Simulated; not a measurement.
## P (model structure, started from the simple cubic type, Pm-3m, No. 221, 1 atom in the cell): lattice constant a by level of theory

No measured value is used here.

```tsv
level (code)	value (Å)
PBE	2.447
PBEsol	2.422
PBE-D3(BJ)	2.407
r²SCAN	?
```

Fill in the missing entries.


- r²SCAN, value (Å): 2.436

The program's density-functional and Hartree–Fock values are scalar-relativistic unless marked +SOC, with PAW data made under PBE.

A model structure was made by putting elements into a prototype or built by hand; it is no filed structure, need not be a known phase, and can be a saddle point held by its symmetry.
